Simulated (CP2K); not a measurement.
# C2H4FO (SMILES [CH2]OCF): MNDOD

Aim: the energy change on altering one bond length of C2H4FO at MNDOD, from 2 runs. 

Program for the calculation: CP2K 2026.2.

2 further runs of the same task are left out: 2 set aside as unsound or not needed.

## Step 1: Starting point

The species is C2H4FO (8 atoms), meant as a doublet with charge 0. SMILES: `[CH2]OCF`. The shape is that of a GFN2-xTB optimisation. This is one conformer, not always the lowest.

Bond lengths: C1–O2 1.371 Å, O2–C3 1.368 Å, C3–F4 1.376 Å, C1–H5 1.074 Å, C1–H6 1.070 Å, C3–H7 1.096 Å, C3–H8 1.103 Å. Angles: C1–O2–C3 116.4°, O2–C3–F4 111.1°, O2–C1–H5 119.4°, O2–C1–H6 113.4°, O2–C3–H7 108.1°, O2–C3–H8 113.0°, F4–C3–H7 107.0°, F4–C3–H8 105.7°, H5–C1–H6 122.1°, H7–C3–H8 111.7°.

## Step 2: A single-point energy at MNDOD

run.inp reads:

```
&GLOBAL
  PROJECT run
  RUN_TYPE ENERGY
  PRINT_LEVEL MEDIUM
&END GLOBAL
&FORCE_EVAL
  METHOD QS
  &DFT
    MULTIPLICITY 2
    LSD T
    &QS
      METHOD MNDOD
      EPS_DEFAULT 1.0E-10
      &SE
        &COULOMB
          CUTOFF [angstrom] 50
          RC_RANGE [angstrom] 0
        &END COULOMB
        &EXCHANGE
          CUTOFF [angstrom] 50
          RC_RANGE [angstrom] 0
        &END EXCHANGE
      &END SE
    &END QS
    &POISSON
      PERIODIC NONE
      POISSON_SOLVER ANALYTIC
    &END POISSON
    &SCF
      SCF_GUESS ATOMIC
      EPS_SCF 1.0E-06
      MAX_SCF 150
      ADDED_MOS 4
      &DIAGONALIZATION
        ALGORITHM STANDARD
      &END DIAGONALIZATION
      &MIXING
        METHOD DIRECT_P_MIXING
        ALPHA 0.4
      &END MIXING
    &END SCF
    &PRINT
      &MOMENTS
        PERIODIC F
        REFERENCE COM
        MAX_MOMENT 1
      &END MOMENTS
      &MO ON
        ENERGIES T
        OCCUPATION_NUMBERS T
        NDIGITS 6
        &EACH
          QS_SCF 0
        &END EACH
        ADD_LAST NUMERIC
      &END MO
      &HIRSHFELD OFF
      &END HIRSHFELD
    &END PRINT
  &END DFT
  &SUBSYS
    &CELL
      ABC 12 13.9 11.8
      PERIODIC NONE
    &END CELL
    &COORD
      C      5.739795     8.117245     5.878085
      O      5.190915     6.930905     6.291045
      C      6.021275     5.843405     6.288075
      F      6.346775     5.472835     5.003295
      H      6.674235     8.109875     5.349435
      H      5.018925     8.898045     5.749795
      H      5.482805     5.001955     6.738075
      H      6.981075     6.032495     6.796705
    &END COORD
  &END SUBSYS
&END FORCE_EVAL
```

Started as:

```
$ OMP_NUM_THREADS=1 cp2k.psmp run.inp > run.out
```

The log of the run:

```text
CP2K| version string:                                       CP2K version 2026.2
[...]
 GLOBAL| Method name                                                        CP2K
[...]
 GLOBAL| Run type                                                         ENERGY
[...]
                             - Atoms:                                          8
[...]
                             - Spherical basis functions:                     20
[...]
 Number of electrons:                                                         13
[...]
     1 P_Mix/Diag. 0.40E+00    0.0     0.37794125       -34.8155749082 -3.48E+01
[...]
    15 DIIS/Diag.  0.43E-06    0.0     0.00000054       -40.9221812374 -1.63E-11
  *** SCF run converged in    15 steps ***
  Core-core repulsion energy [eV]:                           1706.26444806495465
  Core Hamiltonian energy [eV]:                             -1826.02899350416237
  Two-electron integral energy [eV]:                        -1987.56927291909437
  Electronic energy [eV]:                                   -2819.81362996370945
  Total energy [eV]:                                        -1113.54918189875480
  Atomic reference energy [eV]:                              1110.43888123691295
  Heat of formation [kcal/mol]:                               -71.72524286676864
[...]
 SE_DIPOLE| Moment [Debye]         -0.68342439      -0.49844445      -1.09958107
 SE_DIPOLE| Derivative [a.u.]       0.00000000       0.00000000       0.00000000
 ENERGY| Total FORCE_EVAL ( QS ) energy [hartree]            -40.922181237410932
[...]
```

It took 0.44 s on 1 thread of Arm Neoverse N1, shared host; peak memory 0.14 GiB.

## Step 3: The distorted shape at the same level

mol.inp reads:

```
&GLOBAL
  PROJECT_NAME mol
  RUN_TYPE ENERGY
  PRINT_LEVEL MEDIUM
&END GLOBAL
&FORCE_EVAL
  METHOD QUICKSTEP
  &DFT
    MULTIPLICITY 2
    UNRESTRICTED_KOHN_SHAM T
    &QS
      METHOD MNDOD
      EPS_DEFAULT 1.0E-10
      &SE
        &COULOMB
          CUTOFF [angstrom] 50
          RC_RANGE [angstrom] 0
        &END COULOMB
        &EXCHANGE
          CUTOFF [angstrom] 50
          RC_RANGE [angstrom] 0
        &END EXCHANGE
      &END SE
    &END QS
    &POISSON
      PERIODIC NONE
      POISSON_SOLVER ANALYTIC
    &END POISSON
    &SCF
      SCF_GUESS ATOMIC
      EPS_SCF 1.0E-06
      MAX_SCF 150
      ADDED_MOS 4
      &DIAGONALIZATION
        ALGORITHM STANDARD
      &END DIAGONALIZATION
      &MIXING
        METHOD DIRECT_P_MIXING
        ALPHA 0.4
      &END MIXING
    &END SCF
    &PRINT
      &MOMENTS
        PERIODIC F
        REFERENCE COM
        MAX_MOMENT 1
      &END MOMENTS
      &MO ON
        ENERGIES T
        OCCUPATION_NUMBERS T
        NDIGITS 6
        &EACH
          QS_SCF 0
        &END EACH
        ADD_LAST NUMERIC
      &END MO
      &HIRSHFELD OFF
      &END HIRSHFELD
    &END PRINT
  &END DFT
  &SUBSYS
    &CELL
      ABC 12 13.9 11.7
      PERIODIC NONE
    &END CELL
    &COORD
      C      5.739795     8.117245     5.763854
      O      5.190915     6.930905     6.176814
      C      6.021275     5.843405     6.173844
      F      6.314229     5.509887     5.017526
      H      6.674235     8.109875     5.235204
      H      5.018925     8.898045     5.635564
      H      5.482805     5.001955     6.623844
      H      6.981075     6.032495     6.682474
    &END COORD
  &END SUBSYS
&END FORCE_EVAL
```

Started as:

```
$ OMP_NUM_THREADS=1 cp2k.psmp -i mol.inp > mol.out 2>&1
```

The log of the run:

```text
CP2K| version string:                                       CP2K version 2026.2
[...]
 GLOBAL| Method name                                                        CP2K
[...]
 GLOBAL| Run type                                                         ENERGY
[...]
                             - Atoms:                                          8
[...]
                             - Spherical basis functions:                     20
[...]
 Number of electrons:                                                         13
[...]
     1 P_Mix/Diag. 0.40E+00    0.0     0.37722063       -34.6197908617 -3.46E+01
[...]
    15 DIIS/Diag.  0.48E-06    0.0     0.00000048       -40.8969386622 -1.55E-11
  *** SCF run converged in    15 steps ***
  Core-core repulsion energy [eV]:                           1747.76348578903048
  Core Hamiltonian energy [eV]:                             -1826.18240156237653
  Two-electron integral energy [eV]:                        -2068.88676144156852
  Electronic energy [eV]:                                   -2860.62578228316033
  Total energy [eV]:                                        -1112.86229649413031
  Atomic reference energy [eV]:                              1110.43888123691295
  Heat of formation [kcal/mol]:                               -55.88528788339405
[...]
 SE_DIPOLE| Moment [Debye]         -0.81685571      -0.26781041      -0.57009181
 SE_DIPOLE| Derivative [a.u.]       0.00000000       0.00000000       0.00000000
 ENERGY| Total FORCE_EVAL ( QS ) energy [hartree]            -40.896938662162079
[...]
```

Run time: 0.42 s. Hardware: 1 thread of Arm Neoverse N1, shared host; peak memory 0.14 GiB.

## Step 4: Summary of results

Level: MNDOD.

```
                                                         quantity           value
                                        first shape: total energy    -40.92218 Eh
                                       first shape: dipole moment          1.39 D
                  first shape: HOMO energy (highest over α and β)        -9.38 eV
                   first shape: LUMO energy (lowest over α and β)         1.21 eV
                                   first shape: heat of formation  -71.7 kcal/mol
                                    distorted shape: total energy    -40.89694 Eh
                                   distorted shape: dipole moment          1.03 D
              distorted shape: HOMO energy (highest over α and β)        -9.29 eV
               distorted shape: LUMO energy (lowest over α and β)         1.31 eV
                               distorted shape: heat of formation  -55.9 kcal/mol
energy change with the C3–F4 bond shortened from 1.376 to 1.239 Å        0.687 eV
```

In words: With the C3–F4 bond shortened from 1.376 to 1.239 Å the energy rises by 0.69 eV (15.8 kcal/mol). The first shape isn't relaxed at this level, so the change isn't measured from a minimum.
